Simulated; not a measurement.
# Polycrystal shear modulus of rock-salt NaI at several levels of theory

No measured value is used here.

| level (code) | value (GPa) | cell (Å³/atom) |
|---|---|---|
| LDA | 10.8 | 30.66 |
| PBE | 8.37 | 34.80 |
| PBEsol | 9.18 | 32.82 |
| r²SCAN | 10.1 | 33.71 |
| B3LYP (VWN-RPA form) | 8.10 | 35.74 |
| PBE0 | 9.06 | 34.05 |
| r²SCAN0 | 10.2 | 33.40 |
| r²SCANh | 10.1 | 33.59 |
| Hartree–Fock | 7.73 | 38.18 |

Each level is taken at its own relaxed cell. Cutoffs differ between the levels. The program's density-functional and Hartree–Fock values are scalar-relativistic unless marked +SOC, with PAW data made under PBE.

The program is an electronic-structure code.
